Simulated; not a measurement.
H2B–B, singlet: breathe scan

Starting geometry (PBE0/def2-TZVP stationary point for this spin, not checked as a minimum):

| atom | x (Å) | y (Å) | z (Å) |
| --- | --- | --- | --- |
| B | 0.0000 | 0.0000 | 0.7529 |
| B | 0.0000 | 0.0000 | -1.0096 |
| H | 0.0000 | 1.0240 | 1.3765 |
| H | 0.0000 | -1.0240 | 1.3765 |

From there all distances are scaled together; atoms are numbered as listed. Energies are in eV, counted from the starting geometry at the same level.

Basis 6-31G. Correlated methods freeze the noble-gas cores. R marks a restricted (for open shells ROHF) determinant. Active spaces: valence = (8e, 10o) chosen from the atoms' valence shells.

Runs in a small pair space aren't shown, since their orbitals change along the scan. A value is left out where its run failed or describes another state than the reference as far as symmetry and spin tell, or, spin-broken singlets apart, can't be checked.

Full CI is exact within this basis and frozen core; it isn't the basis-set limit.

| scale of all distances | full CI | unpaired electrons (full CI) | error RHF | error RMP2 | error RCCSDT(Q) | error NEVPT2 (valence space) | error NEVPT4(SD) (valence space) | error MRCISD+Q (valence space) |
| --- | --- | --- | --- | --- | --- | --- | --- | --- |
| 0.887 | 1.100 | 0.36 | -0.134 | -0.025 | 0.002 | 0.023 | 0.007 | 0.002 |
| 1.000 | 0.000 | 0.17 | 0.000 | 0.000 | 0.000 | 0.000 | 0.000 | 0.000 |
| 1.106 | 0.319 | 0.15 | 0.195 | 0.079 | -0.001 | -0.023 | -0.005 | 0.000 |
| 1.304 | 2.217 | 0.19 | 0.688 | 0.320 | 0.000 | -0.055 | -0.010 | 0.001 |
| 1.525 | 4.608 | 0.43 | 1.432 | 0.731 | 0.001 | -0.063 | -0.009 | 0.002 |
| 1.769 | 6.634 | 1.25 | 2.495 | 1.397 | -0.002 | -0.048 | -0.002 | 0.003 |
| 1.986 | 7.687 | 2.29 | 3.623 | 2.121 | -0.020* | -0.040 | 0.002 | 0.002 |
| 2.359 | 8.507 | 3.30 | 5.440 | 2.946 | 1.085* | – | – | – |

An asterisk marks runs whose energy the program itself flagged as in doubt.

Unpaired electrons are Σ n²(2−n)² over natural occupations. Errors are those of relative energies. In total energy the starting point itself misses full CI by: RHF 3.289, RMP2 1.041, RCCSDT(Q) 0.002, NEVPT2 (valence space) 0.252, NEVPT4(SD) (valence space) 0.039, MRCISD+Q (valence space) 0.004 eV.

Spread of the error over the points with a reference, to 2.359 (largest less smallest): MRCISD+Q (valence space) 0.003 (7 of 8 points), NEVPT4(SD) (valence space) 0.017 (7 of 8 points), NEVPT2 (valence space) 0.086 (7 of 8 points), RCCSDT(Q) 1.105, RMP2 2.971, RHF 5.574 eV.

Going outwards, the relative energy of RHF first misses by more than 0.043 eV (1 kcal/mol) at 1.106.

Going outwards, the relative energy of RCCSDT(Q) first misses by more than 0.043 eV (1 kcal/mol) at 2.359.

RHF keeps both spins in the same orbitals, so it can't give open-shell fragments and ends 5.440 eV too high at 2.359.

Timing: 191 timed runs behind this (inputs of 4 atoms) took 0.15 s to 3.1 min of wall time each (median 2.1 s), on one thread of Intel Xeon Platinum 8488C. For example: PBE0/6-31G (16 runs), 0.21 to 2 s each; CCSD(T)/6-31G (16 runs), 0.18 to 6 s each; PBE/6-31G (8 runs), 1.5 to 3.8 s each; CCSDT(Q)/6-31G (16 runs), 0.66 to 12 s each; CCSDTQ/6-31G (8 runs), 7 to 47 s each. Launch command: `dft run in.yaml --threads 1 --pin off --events-out ev --progress --plain --max-ram 2393MiB`. The times give a sense of scale, and aren't a controlled comparison. The hosts were shared, and the program was a development build.
